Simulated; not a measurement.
# CH4BCl: molecular dynamics, part 2 of 2

Aim: follow the molecule's vibrations and see whether its bonds hold. The start is relaxed first. Runs: 150 steps of 0.5 fs under a Langevin thermostat at 1500 K; 150 steps of 1 fs under a Langevin thermostat at 700 K. SMILES of the start: CBCl.

RKS B3LYP/def2-SVP. Earlier steps stand in the parts before.

### Step 6. Positions and forces

Extended XYZ, with forces in eV/Å:

```xyz
7
time_fs=9.5 T=654 dE=0.6099
B     0.056    0.132   -0.033    0.359   -1.303    1.937
Cl   -0.077    0.254    1.784    0.436    0.527   -0.907
C     1.366    0.086   -0.831   -1.695   -1.274   -1.280
H     1.578   -1.010   -0.955   -0.645    0.204   -0.300
H     1.402    0.541   -1.815   -0.348    0.063   -0.611
H     2.220    0.346   -0.358    3.136    1.662    2.153
H    -0.882   -0.463   -0.365   -1.243    0.121   -0.991
7
time_fs=19.0 T=590 dE=0.6519
B     0.037    0.194    0.014    0.115   -0.431   -1.780
Cl   -0.081    0.198    1.796    0.340    0.206   -0.705
C     1.418    0.162   -0.891   -5.153   -1.864    0.829
H     1.307   -0.957   -0.855    1.104    0.010    0.338
H     1.336    0.305   -1.952   -0.291    0.760   -0.765
H     2.201    0.616   -0.434    3.168    0.923    1.416
H    -1.018   -0.107   -0.600    0.718    0.397    0.666
7
time_fs=28.0 T=832 dE=0.4808
B     0.041    0.217   -0.011   -0.468    1.844   -0.045
Cl   -0.076    0.150    1.794    0.232   -0.222   -1.059
C     1.351    0.216   -0.870    1.571   -1.887    1.165
H     1.686   -0.886   -0.628   -0.622    1.018   -0.989
H     1.150    0.366   -1.947    0.187   -0.248    0.237
H     2.369    0.656   -0.584   -1.500    0.213    0.007
H    -1.016    0.498   -0.625    0.601   -0.717    0.683
7
time_fs=37.5 T=737 dE=0.4828
B     0.044    0.339   -0.009   -0.428   -0.081    2.362
Cl   -0.075    0.093    1.776    0.279   -0.090   -0.580
C     1.298    0.190   -0.819    3.524    1.196   -1.560
H     1.914   -0.758   -0.844   -0.627    0.636    0.570
H     1.015    0.351   -1.889    0.338    0.124    0.390
H     2.130    1.081   -0.546   -2.155   -2.095   -0.540
H    -0.965    0.732   -0.426   -0.930    0.310   -0.641
7
time_fs=47.0 T=635 dE=0.6102
B     0.007    0.473    0.098    1.488   -1.676   -2.079
Cl   -0.062    0.042    1.753    0.066   -0.139    1.249
C     1.301    0.172   -0.855   -1.855    2.689    1.362
H     1.984   -0.687   -0.656   -0.139    0.906    0.040
H     0.968    0.310   -1.914    0.543   -0.313    0.494
H     1.645    1.293   -0.506    0.395   -2.179   -0.907
H    -0.970    0.896   -0.402   -0.498    0.711   -0.160
7
time_fs=56.0 T=861 dE=0.4193
B     0.016    0.527    0.089   -1.798    1.476   -0.716
Cl   -0.041   -0.004    1.750   -0.032   -0.111    0.343
C     1.198    0.221   -0.819    0.476    1.326   -1.142
H     1.958   -0.345   -0.370    0.962   -2.356    0.522
H     1.077    0.083   -1.919   -0.171   -0.252    0.615
H     1.853    1.112   -0.770   -0.522    1.014   -0.181
H    -0.941    1.300   -0.310    1.085   -1.097    0.559
7
time_fs=65.5 T=763 dE=0.5252
B    -0.033    0.627    0.062    0.052    0.681    1.421
Cl   -0.009   -0.054    1.755   -0.390    0.218   -0.857
C     1.209    0.290   -0.797   -3.083   -3.327   -0.365
H     1.704   -0.495   -0.280    1.680   -0.239    0.869
H     0.981   -0.280   -1.726   -0.544    0.455   -0.139
H     1.677    1.133   -1.121    2.167    2.768   -0.734
H    -0.862    1.510   -0.103    0.118   -0.556   -0.196
7
time_fs=75.0 T=818 dE=0.5402
B    -0.067    0.743    0.145    3.629   -2.203    0.494
Cl    0.016   -0.104    1.747   -0.623    0.629   -0.545
C     1.196    0.279   -0.824   -2.159   -1.132    3.739
H     1.911   -0.331   -0.166   -0.926    0.436   -1.299
H     0.589   -0.269   -1.543    0.376   -0.729   -0.711
H     1.696    1.066   -1.275    1.138    1.935   -1.368
H    -0.924    1.444   -0.110   -1.435    1.065   -0.311
```

Reading of run 1. Against a set 1500 K the second half averages 792 K with a spread of 122 K; 71 meV/atom has gone into potential energy, and a thermostat that acts over some 1000 fs has not made it up in 75 fs. The bonds all hold.

### Step 7. Run 2

150 steps of 1 fs under a Langevin thermostat at 700 K, from the relaxed start.

File input.yaml:

```yaml
crystal:
  periodic: [false, false, false]
  atoms:
    - { symbol: B, position_ang: [0.036919, -0.039772, 0.020145] }
    - { symbol: Cl, position_ang: [-0.068678, 0.322567, 1.743291] }
    - { symbol: C, position_ang: [1.386285, 0.013107, -0.755968] }
    - { symbol: H, position_ang: [1.573569, -0.974609, -1.218657] }
    - { symbol: H, position_ang: [1.287411, 0.711652, -1.608393] }
    - { symbol: H, position_ang: [2.260986, 0.299377, -0.154778] }
    - { symbol: H, position_ang: [-1.001892, -0.332423, -0.516439] }
basis:
  gaussian: { orbitals: def2-SVP }
hamiltonian:
  xc: b3lyp
md:
  timestep: 1.0
  n_steps: 150
  ensemble: nvt_langevin
  temperature: 700.0
  initial_velocities: maxwell_boltzmann
  seed: 693243
  friction: 0.05
```

Run with:

```sh
> dft run input.yaml --threads 1 --pin off --max-ram 2048MiB --backend cpu --events-out ev --progress --plain --runs-dir out
```

What it wrote (excerpt; [...] marks lines left out):

```text
Warning: RAYON_NUM_THREADS=1 ignored (pool sized by the plan → 1); use --threads N
[...]
Functional definition: B3LYP
[...]
719 factors; integrals over basis functions are off by at most 3.4e-4 eV
[...]
mean field -14297.63265266 eV, -525.4283087018 hartree, gradient 8.4e-6 eV, S^2 0.000000; 0 other end points of the search recorded, 0 dependent functions left out
[...]
reference -14297.63285581 eV, -525.4283161672 hartree; 16, 16 occupied and 50, 50 virtual orbitals, 719 factors
md step     0: t =     0.00 fs  T =   600.0 K  F+E_penalty+E_count = -14297.63265266 eV  E_kin = 0.542892 eV  (24 SCF iters)
[...]
md step    19: t =    19.00 fs  T =   652.4 K  F+E_penalty+E_count = -14297.24206170 eV  E_kin = 0.590288 eV  (26 SCF iters)
[...]
md step    38: t =    38.00 fs  T =   562.0 K  F+E_penalty+E_count = -14296.97836383 eV  E_kin = 0.508546 eV  (25 SCF iters)
[...]
md step    57: t =    57.00 fs  T =   636.0 K  F+E_penalty+E_count = -14296.98212800 eV  E_kin = 0.575443 eV  (25 SCF iters)
[...]
md step    74: t =    74.00 fs  T =   651.1 K  F+E_penalty+E_count = -14297.12167538 eV  E_kin = 0.589122 eV  (26 SCF iters)
md step    75: t =    75.00 fs  T =   643.7 K  F+E_penalty+E_count = -14297.13969225 eV  E_kin = 0.582444 eV  (26 SCF iters)
```

### Step 8. The log goes on: dynamics from the start

Output, continued (excerpt; [...] marks lines left out):

```text
md step    76: t =    76.00 fs  T =   723.3 K  F+E_penalty+E_count = -14297.07865168 eV  E_kin = 0.654479 eV  (26 SCF iters)
[...]
md step    94: t =    94.00 fs  T =  1166.1 K  F+E_penalty+E_count = -14297.27930313 eV  E_kin = 1.055097 eV  (25 SCF iters)
[...]
md step   112: t =   112.00 fs  T =   655.9 K  F+E_penalty+E_count = -14297.00888192 eV  E_kin = 0.593479 eV  (25 SCF iters)
[...]
md step   130: t =   130.00 fs  T =   692.8 K  F+E_penalty+E_count = -14297.33964617 eV  E_kin = 0.626854 eV  (26 SCF iters)
[...]
md step   148: t =   148.00 fs  T =   555.8 K  F+E_penalty+E_count = -14297.37415945 eV  E_kin = 0.502911 eV  (25 SCF iters)
[...]
md step   149: t =   149.00 fs  T =   460.8 K  F+E_penalty+E_count = -14297.29097953 eV  E_kin = 0.416975 eV  (25 SCF iters)
[...]
md step   150: t =   150.00 fs  T =   465.7 K  F+E_penalty+E_count = -14297.25350770 eV  E_kin = 0.421393 eV  (25 SCF iters)
Total energy: -14297.25371351 eV, -525.4143829449 hartree
Atom 0 at    -0.014822     0.049468    -0.105720 Å, force     1.300743     0.532919     0.551213 eV/Å
Atom 1 at     0.221564     0.116013     1.671148 Å, force    -0.216505    -0.104603    -0.421515 eV/Å
Atom 2 at     1.175001     0.654352    -1.046013 Å, force    -4.770621     0.859065     0.359495 eV/Å
Atom 3 at     2.146256     0.407579    -0.780377 Å, force     2.272763    -0.222434     0.790339 eV/Å
Atom 4 at     0.879772     0.196800    -1.971560 Å, force     0.365536    -0.125280    -1.339968 eV/Å
Atom 5 at     0.938717     1.777030    -1.142171 Å, force     0.660744    -1.237476     0.143949 eV/Å
Atom 6 at    -1.064662    -0.459516    -0.463540 Å, force     0.387339     0.297809    -0.083513 eV/Å
Dipole moment:     0.048638     0.042154    -0.239279 e Å
```

Run time: 4.2 min. Hardware: 1 thread of Arm Neoverse V1, shared host; peak memory 0.11 GiB.

### Step 9. What the atoms did

One step in 11; energies are changes from step 0:

| time (fs) | T (K) | potential energy change (meV/atom) |
| --- | --- | --- |
| 0.0 | 600 | 0.0 |
| 11.0 | 517 | 53.9 |
| 22.0 | 626 | 88.9 |
| 33.0 | 705 | 96.9 |
| 44.0 | 456 | 123.1 |
| 55.0 | 716 | 97.3 |
| 66.0 | 250 | 105.0 |
| 77.0 | 487 | 96.0 |
| 88.0 | 644 | 87.6 |
| 99.0 | 1116 | 101.8 |
| 110.0 | 715 | 105.8 |
| 121.0 | 478 | 62.4 |
| 132.0 | 536 | 56.4 |
| 143.0 | 651 | 42.8 |
| 150.0 | 466 | 54.2 |

time (fs), T (K) and a bar:
```
      0.0        600 #########
      7.0        651 ###########
     13.0        615 #########
     20.0        505 ######
     26.0        836 #################
     33.0        705 ############
     39.0        664 ###########
     46.0        786 ###############
     52.0       1141 ###########################
     59.0        702 ############
     65.0        334 
     72.0        551 #######
     78.0        495 #####
     85.0        558 ########
     91.0        719 #############
     98.0       1228 ##############################
    104.0       1204 #############################
    111.0        733 #############
    117.0        993 ######################
    124.0        515 ######
    130.0        693 ############
    137.0        598 #########
    143.0        651 ###########
    150.0        466 ####
```

### Step 10. Frames from the trajectory

Positions (Å) and forces (eV/Å):

```xyz
7
time_fs=19.0 T=652 dE=0.3906
B    -0.026   -0.101   -0.118   -1.782    1.004    1.429
Cl   -0.092    0.222    1.692   -0.295   -0.462   -1.000
C     1.358   -0.052   -0.707    3.054   -1.358   -1.942
H     1.928   -1.089   -0.832   -1.435    1.534    0.081
H     1.450    0.454   -1.723   -0.322   -0.602    0.867
H     2.066    0.448   -0.035   -0.055    0.285    0.164
H    -1.125   -0.061   -0.699    0.835   -0.401    0.401
7
time_fs=38.0 T=562 dE=0.6543
B    -0.018    0.000   -0.122    1.809    0.407   -0.100
Cl   -0.083    0.068    1.598   -0.269    0.167    1.341
C     1.432   -0.016   -0.755   -3.787    2.263   -2.196
H     1.525   -1.008   -0.664    0.683   -5.093    0.674
H     1.394    0.010   -1.859    0.423    0.869    0.088
H     2.258    0.361   -0.258    1.778    1.488    0.973
H    -1.048   -0.198   -0.634   -0.638   -0.101   -0.781
7
time_fs=56.0 T=510 dE=0.7073
B     0.102    0.057   -0.221   -0.549   -1.108   -0.332
Cl   -0.141    0.053    1.606    0.585    0.251   -1.453
C     1.495    0.051   -1.044   -0.686   -1.184    3.292
H     1.779   -1.131   -0.752   -0.392    2.782   -1.321
H     1.326    0.328   -2.113    0.578   -0.514    0.614
H     2.189    0.707   -0.418   -0.189   -0.719   -1.249
H    -0.954   -0.239   -0.820    0.654    0.492    0.449
7
time_fs=75.0 T=644 dE=0.4930
B     0.200   -0.002   -0.226   -1.992   -0.327   -0.382
Cl   -0.135    0.045    1.576    0.718    0.097   -1.438
C     1.495    0.103   -1.092   -0.017    0.251    1.268
H     1.802   -0.982   -1.067    0.688    0.661    0.339
H     1.162    0.179   -2.135    0.242    0.667   -0.084
H     2.221    0.910   -0.715   -0.383   -1.478   -0.770
H    -0.831   -0.242   -0.933    0.745    0.129    1.067
7
time_fs=94.0 T=1166 dE=0.3534
B     0.142   -0.043   -0.198   -1.696    0.226   -0.650
Cl   -0.019    0.010    1.556    0.613    0.071    0.167
C     1.438    0.099   -1.036    0.393    3.516   -0.367
H     1.907   -0.810   -0.884    1.720   -2.490    0.607
H     1.433    0.201   -2.155   -0.709    0.069    0.769
H     2.149    0.937   -0.651   -0.956   -1.362   -0.339
H    -0.981   -0.231   -0.664    0.635   -0.031   -0.187
7
time_fs=112.0 T=656 dE=0.6238
B    -0.039    0.006   -0.166   -0.882   -1.554   -0.594
Cl    0.176    0.058    1.530   -0.761    0.065    1.889
C     1.271    0.237   -0.875    3.151    0.346   -2.291
H     2.211   -0.442   -0.699   -2.023    0.114   -0.304
H     1.171    0.421   -1.967    0.114   -0.505    0.124
H     1.848    1.117   -0.558   -0.523    0.735    0.482
H    -1.096   -0.433   -0.713    0.924    0.799    0.694
7
time_fs=131.0 T=568 dE=0.3517
B    -0.107    0.015   -0.109    1.812    0.480   -0.471
Cl    0.207    0.069    1.620   -0.379   -0.149    0.406
C     1.146    0.435   -0.976    0.655   -1.583    0.492
H     2.010   -0.109   -0.429   -0.788    0.741   -1.155
H     1.211    0.337   -2.112   -0.261    0.184    1.427
H     1.240    1.457   -0.602    0.387    0.724   -0.410
H    -1.157   -0.227   -0.509   -1.427   -0.396   -0.289
7
time_fs=150.0 T=466 dE=0.3791
B    -0.015    0.050   -0.106    1.301    0.533    0.551
Cl    0.222    0.116    1.671   -0.216   -0.105   -0.421
C     1.175    0.654   -1.046   -4.771    0.859    0.359
H     2.146    0.408   -0.780    2.273   -0.222    0.790
H     0.880    0.197   -1.972    0.365   -0.125   -1.340
H     0.939    1.777   -1.142    0.661   -1.238    0.144
H    -1.065   -0.460   -0.464    0.387    0.298   -0.084
```

Reading of run 2. Against a set 700 K the second half averages 774 K with a spread of 267 K. The bonds all hold.

### Step 11. What came out

The summary covers parts 1 to 2.

| quantity | value |
| --- | --- |
| relaxation of the start | 11 moves, 0.165 eV lower |
| run 1: length | 150 steps of 0.5 fs |
| run 1: temperature, first and last step | 1286 and 818 K |
| run 1: temperature, second half | mean 792 K, from 566 to 1022 K |
| run 1: potential energy, second half | +71 meV/atom from this run's first step |
| run 1: bonds formed or broken | 0 |
| run 2: length | 150 steps of 1 fs |
| run 2: temperature, first and last step | 600 and 466 K |
| run 2: temperature, second half | mean 774 K, from 381 to 1461 K |
| run 2: potential energy, second half | +70 meV/atom from this run's first step |
| run 2: bonds formed or broken | 0 |

What this shows: Mean temperatures of the second halves: 792 K, 774 K. No bond formed or broke in any run. Averages from a run of 150 fs with 7 atoms are rough. The nuclei move classically, without zero-point motion, which matters most for hydrogen.
